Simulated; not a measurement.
# Relaxing ZnCr3

Theory: DFT PBE, scalar-relativistic, plane waves, PAW. Cutoff 420 eV, Γ-centred k mesh, Gaussian smearing, no spin polarisation in the final step.

The start puts ZnCr3 on the Ni3Sn (D0_19) structure type (P6_3/mmc, No. 194), with Zn in place of Sn, Cr in place of Ni, at a guessed volume.

```xyz
8
Lattice="5.3322 0.0000 0.0000 -2.6661 4.6178 0.0000 0.0000 0.0000 4.2799" Properties=species:S:1:pos:R:3 pbc="T T T"
Zn    0.0000    3.0786    1.0700
Zn    2.6661    1.5393    3.2099
Cr    2.6661    3.0755    1.0700
Cr   -1.3304    3.8467    3.2099
Cr    1.3357    0.7712    1.0700
Cr    0.0000    1.5424    3.2099
Cr    3.9965    0.7712    1.0700
Cr    1.3304    3.8467    3.2099
```

Cell and atoms relax at zero pressure; the relaxation can't lower the symmetry of the start. After a coarse first stage the cell is made exact in the group found at 0.06 Å.

Formation energies are uncorrected and refer to the elements' standard structures at the same level.

**Question.** What does it relax into?

**Answer.** It keeps P6_3/mmc (No. 194). The result has the Ni3Sn (D0_19) structure. Conventional cell: a = 5.211 Å, c = 4.192 Å. Zn is coordinated by 12 Cr at 2.61–2.66 Å; Cr is coordinated by 6 Cr at 2.39–2.51 Å, 4 Zn at 2.61–2.66 Å and 2 Cr at 2.83 Å.

```
Zn Cr
1.0
     5.21142    0.00000    0.00000
    -2.60571    4.51322    0.00000
     0.00000    0.00000    4.19218
Zn Cr
2 6
Direct
  0.33333 0.66667 0.25000
  0.66667 0.33333 0.75000
  0.84740 0.69479 0.25000
  0.15260 0.84740 0.75000
  0.30521 0.15260 0.25000
  0.15260 0.30521 0.75000
  0.84740 0.15260 0.25000
  0.69479 0.84740 0.75000
```

**Question.** What are its volume, energy, density and gap?

**Answer.** The volume per atom is 12.33 Å³, the density is 7.46 g/cm³ and the energy over the elements is 0.24 eV/atom. The gap on the 12×12×10 mesh is 0 eV (a metal).

The final run used a 12×12×10 mesh on its 8-atom cell and 0.10 eV smearing. The k mesh leaves about 4 meV/atom of noise in metals. Symmetry constrained the relaxation, so the result can be a saddle point. The steps took roughly 4 core-minutes in all.